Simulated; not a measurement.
Molecule: CH3N, net charge 0, singlet state. 
Coordinates optimised at B3LYP-D3(BJ)/def2-TZVP:
```
C
N 1 1.2631
H 2 1.0217 1 111.31
H 1 1.0903 2 118.89 3 -180.00
H 1 1.0949 4 116.21 2 -180.00
```

Basis-set convergence of Hartree-Fock and CCSD(T) correlation energies (hartree) with the program. Cores are frozen in the correlated levels unless marked. Spin-orbit coupling is left out. No relativistic terms.

```tsv
basis	functions	E(HF)	E(corr, CCSD(T))
aug-cc-pVDZ	73	-94.04737	-0.34876
aug-cc-pVTZ	161	?	?
```

Task: Some entries are withheld; supply them.

Result: 
- aug-cc-pVTZ, E(HF): -94.06973
- aug-cc-pVTZ, E(corr, CCSD(T)): -0.41050
